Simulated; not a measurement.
Consider the hydrogenolysis of a C–N bond: `C/C=N/C(=O)O` + H₂ → `O=CO` + `CC=N`.

Gas-phase electronic energies from the program, PBE0-D4/def2-TZVP geometries. CCSD(T)/CBS adds triple-zeta CCSD(T) − MP2 to the extrapolated MP2 energy (def2 sets, frozen cores). This one scheme is used for every species. Functionals use def2-TZVPP. One conformer a species, not always the lowest.

CCSD(T)/CBS gives -29.0 kJ/mol.

Question: Another level gave -34.1 kJ/mol. Which?
A. r2SCANh/def2-TZVPP
B. PBE-QIDH/def2-TZVPP
C. CCSD/def2-TZVPP
D. CAM-B3LYP/def2-TZVPP

Answer: C. CCSD/def2-TZVPP -34.1, r2SCANh -20.3, CAM-B3LYP -29.7, PBE-QIDH -25.1 kJ/mol.

Largest T1 diagnostic among the species: 0.016.

At CCSD(T), def2-SVP lies +6.5 kJ/mol from the extrapolated value and def2-TZVPP −0.5 kJ/mol. Leaving LDA and LC-ωPBE aside and taking each functional with its dispersion term where it has one, the values, not all of them listed here, spread over 13.5 kJ/mol, from B2PLYP to revPBE-D4. LDA lies +17.6 kJ/mol from PBE without D4.

CCSD(T)/CBS has its own doubt, a few kJ/mol and more with outer-core shells, so smaller differences from it don't rank the levels.

Wall-clock times of runs on species here (2 to 11 atoms): revPBE-D4/def2-TZVPP single point (4 runs), 0.1 to 2.1 s each; PBE0-D4/def2-TZVP vibrational analysis (4 runs), 0.15 s to 2.7 min each. They ran on 2 to 4 threads of AMD EPYC (where recorded). Some hosts were shared with other jobs. The program was a development build.
